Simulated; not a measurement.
Input (B3LYP-D3(BJ)/def2-TZVP):

Input:
```yaml
crystal:
  periodic: [false, false, false]
  atoms:
    - {symbol: B, position_ang: [-0.00000000, -0.00000000, -0.20551333]}
    - {symbol: H, position_ang: [0.00000000, 0.00000000, 1.02756663]}
basis:
  gaussian:
    orbitals: def2-TZVP
hamiltonian:
  xc: b3lyp
  dispersion: d3bj
phonons: {temperatures: {t_min: 298.15, t_max: 298.15, t_step: 100}}
```

Output:

```
Functional definition: B3LYP
integrals: 0.00 GiB planned
213 factors; their error is unknown
mean field: 0.06 GiB planned
mean field evaluation 1: about -688.1994 eV, gradient 7.8e0 eV
mean field evaluation 2: about -688.4167 eV, gradient 2.4e0 eV
mean field evaluation 4: about -688.4395 eV, gradient 7.4e-2 eV
mean field evaluation 8: about -688.4347 eV, gradient 7.4e-4 eV
mean field -688.43471170 eV, -25.2995090171 hartree, gradient 5.9e-5 eV, S^2 0.000000; 0 other end points of the search recorded, 0 dependent functions left out
the calculation of the forces begins
reference -688.43487869 eV, -25.2995151538 hartree; 3, 3 occupied and 34, 34 virtual orbitals, 213 factors
these checks for a lower state are left out or cut short: stability, starts, cluster_reference, orbital_swaps, neighbouring_geometries, increment
integrals: 0.00 GiB planned
213 factors; their error is unknown
mean field: 0.06 GiB planned
mean field evaluation 16: about -688.4347 eV, gradient 4.5e-7 eV
mean field -688.43471169 eV, -25.2995090169 hartree, gradient 3.2e-7 eV, S^2 0.000000; 0 other end points of the search recorded, 0 dependent functions left out
the calculation of the forces begins
reference -688.43487868 eV, -25.2995151535 hartree; 3, 3 occupied and 34, 34 virtual orbitals, 213 factors
these checks for a lower state are left out or cut short: stability, starts, cluster_reference, orbital_swaps, neighbouring_geometries, increment
integrals: 0.00 GiB planned
213 factors; their error is unknown
mean field: 0.06 GiB planned
mean field -688.43471169 eV, -25.2995090169 hartree, gradient 3.2e-7 eV, S^2 0.000000; 0 other end points of the search recorded, 0 dependent functions left out
the calculation of the forces begins
reference -688.43487868 eV, -25.2995151535 hartree; 3, 3 occupied and 34, 34 virtual orbitals, 213 factors
these checks for a lower state are left out or cut short: stability, starts, cluster_reference, orbital_swaps, neighbouring_geometries, increment
integrals: 0.00 GiB planned
213 factors; their error is unknown
mean field: 0.06 GiB planned
mean field evaluation 32: about -688.4347 eV, gradient 3.2e-7 eV
mean field -688.43471169 eV, -25.2995090169 hartree, gradient 3.2e-7 eV, S^2 0.000000; 0 other end points of the search recorded, 0 dependent functions left out
the calculation of the forces begins
reference -688.43487868 eV, -25.2995151535 hartree; 3, 3 occupied and 34, 34 virtual orbitals, 213 factors
these checks for a lower state are left out or cut short: stability, starts, cluster_reference, orbital_swaps, neighbouring_geometries, increment
integrals: 0.00 GiB planned
213 factors; their error is unknown
mean field: 0.06 GiB planned
mean field -688.43471169 eV, -25.2995090169 hartree, gradient 3.2e-7 eV, S^2 0.000000; 0 other end points of the search recorded, 0 dependent functions left out
the calculation of the forces begins
reference -688.43487868 eV, -25.2995151535 hartree; 3, 3 occupied and 34, 34 virtual orbitals, 213 factors
these checks for a lower state are left out or cut short: stability, starts, cluster_reference, orbital_swaps, neighbouring_geometries, increment
integrals: 0.00 GiB planned
213 factors; their error is unknown
mean field: 0.06 GiB planned
mean field -688.43465837 eV, -25.2995070572 hartree, gradient 1.5e-6 eV, S^2 0.000000; 0 other end points of the search recorded, 0 dependent functions left out
the calculation of the forces begins
reference -688.43482538 eV, -25.2995131947 hartree; 3, 3 occupied and 34, 34 virtual orbitals, 213 factors
these checks for a lower state are left out or cut short: stability, starts, cluster_reference, orbital_swaps, neighbouring_geometries, increment
integrals: 0.00 GiB planned
213 factors; their error is unknown
mean field: 0.06 GiB planned
mean field -688.43464766 eV, -25.2995066637 hartree, gradient 5.8e-7 eV, S^2 0.000000; 0 other end points of the search recorded, 0 dependent functions left out
the calculation of the forces begins
reference -688.43481462 eV, -25.2995127995 hartree; 3, 3 occupied and 34, 34 virtual orbitals, 213 factors
these checks for a lower state are left out or cut short: stability, starts, cluster_reference, orbital_swaps, neighbouring_geometries, increment
integrals: 0.00 GiB planned
213 factors; their error is unknown
mean field: 0.06 GiB planned
mean field -688.43471169 eV, -25.2995090169 hartree, gradient 3.2e-7 eV, S^2 0.000000; 0 other end points of the search recorded, 0 dependent functions left out
the calculation of the forces begins
reference -688.43487868 eV, -25.2995151535 hartree; 3, 3 occupied and 34, 34 virtual orbitals, 213 factors
these checks for a lower state are left out or cut short: stability, starts, cluster_reference, orbital_swaps, neighbouring_geometries, increment
integrals: 0.00 GiB planned
213 factors; their error is unknown
mean field: 0.06 GiB planned
mean field evaluation 64: about -688.4347 eV, gradient 3.3e-5 eV
mean field -688.43471169 eV, -25.2995090169 hartree, gradient 3.2e-7 eV, S^2 0.000000; 0 other end points of the search recorded, 0 dependent functions left out
the calculation of the forces begins
reference -688.43487868 eV, -25.2995151535 hartree; 3, 3 occupied and 34, 34 virtual orbitals, 213 factors
these checks for a lower state are left out or cut short: stability, starts, cluster_reference, orbital_swaps, neighbouring_geometries, increment
integrals: 0.00 GiB planned
213 factors; their error is unknown
mean field: 0.06 GiB planned
mean field -688.43471169 eV, -25.2995090169 hartree, gradient 3.2e-7 eV, S^2 0.000000; 0 other end points of the search recorded, 0 dependent functions left out
the calculation of the forces begins
reference -688.43487868 eV, -25.2995151535 hartree; 3, 3 occupied and 34, 34 virtual orbitals, 213 factors
these checks for a lower state are left out or cut short: stability, starts, cluster_reference, orbital_swaps, neighbouring_geometries, increment
integrals: 0.00 GiB planned
213 factors; their error is unknown
mean field: 0.06 GiB planned
mean field -688.43471169 eV, -25.2995090169 hartree, gradient 3.2e-7 eV, S^2 0.000000; 0 other end points of the search recorded, 0 dependent functions left out
the calculation of the forces begins
reference -688.43487868 eV, -25.2995151535 hartree; 3, 3 occupied and 34, 34 virtual orbitals, 213 factors
these checks for a lower state are left out or cut short: stability, starts, cluster_reference, orbital_swaps, neighbouring_geometries, increment
integrals: 0.00 GiB planned
213 factors; their error is unknown
mean field: 0.06 GiB planned
mean field -688.43464766 eV, -25.2995066637 hartree, gradient 5.8e-7 eV, S^2 0.000000; 0 other end points of the search recorded, 0 dependent functions left out
the calculation of the forces begins
reference -688.43481462 eV, -25.2995127995 hartree; 3, 3 occupied and 34, 34 virtual orbitals, 213 factors
these checks for a lower state are left out or cut short: stability, starts, cluster_reference, orbital_swaps, neighbouring_geometries, increment
integrals: 0.00 GiB planned
213 factors; their error is unknown
mean field: 0.06 GiB planned
mean field evaluation 96: about -688.4347 eV, gradient 1.5e-6 eV
mean field -688.43465837 eV, -25.2995070572 hartree, gradient 1.5e-6 eV, S^2 0.000000; 0 other end points of the search recorded, 0 dependent functions left out
the calculation of the forces begins
reference -688.43482538 eV, -25.2995131947 hartree; 3, 3 occupied and 34, 34 virtual orbitals, 213 factors
Total energy: -688.44878467 eV, -25.3000261892 hartree
Atom 0 at    -0.000000    -0.000000    -0.205513 Å, force    -0.000000     0.000000     0.000423 eV/Å
Atom 1 at     0.000000     0.000000     1.027567 Å, force     0.000000    -0.000000    -0.000423 eV/Å
Dipole moment:    -0.000000    -0.000000     0.330820 e Å
Vibrations: 2353.46 cm⁻¹, zero-point energy 0.145896 eV
```
